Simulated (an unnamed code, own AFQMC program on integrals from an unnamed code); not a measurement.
# Atomization energy of CH₆ClGaOSi, singlet, worked out

```xyz
11

C    -1.1430    1.7627    0.2701
Ga    0.1872    0.8977   -0.8538
Cl    1.0544    1.8330   -2.5815
O     0.8382   -0.7299   -0.5832
Si    0.8292   -2.0883    0.3541
H    -0.6530    2.5416    0.8744
H    -1.9070    2.2463   -0.3555
H    -1.6194    1.0359    0.9428
H    -0.2014   -1.9906    1.4400
H     2.1648   -2.2799    0.9956
H     0.5155   -3.2854   -0.4821
```

Basis def2-SVP. Only valence electrons are correlated. AFQMC by an in-house program on the Cholesky factors that the unnamed code writes for its CCSD(T) run. ph-AFQMC/CISD is guided by a CISD state made of CCSD amplitudes; releasing the constraint for a short imaginary time cuts its bias at the price of noise, slowly where states lie close. ± is one standard error of the sampling. No spin–orbit coupling.

Total energies in eV. CBS is CCSD(T) at the limit of def2-TZVPP/QZVPP (extrapolated itself); the highest rung of each member is named.

Cautions: inner d shell frozen; no relativity below Rb; no spin-orbit coupling; CH₆ClGaOSi (singlet): the released value is read at 0.90 1/Eh with a noise of 14 meV, more than in the cases checked (meV from the phaseless value at times in 1/Eh: 10 ± 9 at 0.21, 11 ± 6 at 0.42, 22 ± 11 at 0.63, 33 ± 14 at 0.90).

| member | count | CCSD(T)/def2-SVP | highest rung in def2-SVP | which | CCSD(T)/CBS |
| --- | --- | --- | --- | --- | --- |
| C (triplet) | +1 | -1026.2885 | -1026.2976 | FCI | -1028.3149 |
| Ga (doublet) | +1 | -52327.9874 | -52327.9938 | FCI | -52336.1842 |
| Cl (doublet) | +1 | -12502.1624 | -12502.1710 | FCI | -12509.3582 |
| O (triplet) | +1 | -2036.4313 | -2036.4367 | FCI | -2040.9924 |
| Si (triplet) | +1 | -7859.0718 | -7859.0829 | FCI | -7862.5000 |
| H (doublet) | +6 | -13.5861 | -13.5861 | FCI | -13.6059 |
| CH₆ClGaOSi, singlet | -1 | -75869.9892 | -75870.0557 ± 0.0144 | released AFQMC | -75897.9624 |

Q: Work out the best estimate of the atomization energy: the CCSD(T)/CBS difference plus the step from CCSD(T) to the highest rung.

A: Sums with the counts: CCSD(T)/CBS 38.9773 eV, highest rung 36.5571 eV, CCSD(T)/def2-SVP 36.5312 eV. The step is 36.5571 − 36.5312 = 0.0259 eV, so the best estimate is 38.9773 + (0.0259) = 39.0032 eV, with sampling noise 0.014 eV. The step is under twice that noise, so its sign is open. The basis set is worth 2.446 eV of it. Zero-point, core-correlation and spin–orbit terms aren't in it. Past Ne the Hartree–Fock part of each CBS total tends to overshoot, since the cores don't follow the formula; that largely cancels in the difference.

Best estimates are given only where the step beyond CCSD(T) is under 0.3 eV and no member's determinant is very poor (T1 over 0.05, or 0.07 for open shells, ⟨S²⟩ too high by 0.3, two states mixed), so the hardest cases are missing from such tables.

Each member of a difference takes its own highest rung, so a best estimate needn't equal the limit plus the step of one row. Released energies are given only where the last usable release times agree within the noise; a slower fall can still hide under it.

Run times (inputs of 11 atoms), on AMD EPYC 7R13 (Zen 3): CCSD(T)/def2-SVP in the unnamed code, 2.9 s on one NVIDIA H100 GPU, with one thread; PBE/def2-SVP in the unnamed code, 6 s on one thread. Each time covers all that its run computed. The hosts and some GPUs were shared with other jobs. The unnamed code was a development build.
